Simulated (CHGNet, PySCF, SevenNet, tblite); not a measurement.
# Cohesive energy of rock-salt CaO: levels of theory against measurement

Reference value: 5.53 ± 0.03 eV/atom (worked out here from tabulated enthalpies at 298 K, copied from a table, unchecked, brought to a static lattice with a Debye model, atoms in their spin–orbit ground levels; inputs from the CRC Handbook).

```tsv
level (code)	value (eV/atom)	cell (Å³/atom)	error (eV/atom)
GFN1-xTB (tblite)	5.33	11.99	-0.20
CHGNet 0.3.0	5.34	14.27	-0.19
SevenNet-0	5.25	14.16	-0.28
SevenNet-l3i5	5.24	14.19	-0.29
Hartree–Fock (PySCF)	3.69 ± 0.06	14.44	-1.84
MP2 (PySCF)	5.69 ± 0.1	14.01	+0.16
```

Leaving aside GFN1-xTB (doubt noted below), CHGNet 0.3.0 (doubt noted below), SevenNet-0 (doubt noted below), SevenNet-l3i5 (doubt noted below): Closest of the ranked levels: MP2 (+0.16 eV/atom). Among them Hartree–Fock (-1.84 eV/atom) misses by most. Of the ranked levels only MP2 lands within 0.5 eV/atom.

A ± on a computed value is a rough bar: the spread of its extrapolation, a floor set from checks against published values, or a statistical error. GFN1-xTB: the free atoms are run in the same model without spin. GFN1-xTB: the method was fitted mainly to molecules. GFN1-xTB: the run uses a supercell at the zone centre in place of a k mesh. CHGNet 0.3.0, SevenNet-0, SevenNet-l3i5: free atoms can lie outside what these potentials were trained on. CHGNet 0.3.0: the energies of CHGNet 0.3.0 can hold anion corrections fitted to measured formation enthalpies. Each level is taken at its own relaxed cell.

Machine-learned potentials (CHGNet 0.3.0, SevenNet-0, SevenNet-l3i5) are trained on DFT data: a solid inside that data is no test of them.

Differences are worked out from the printed values.
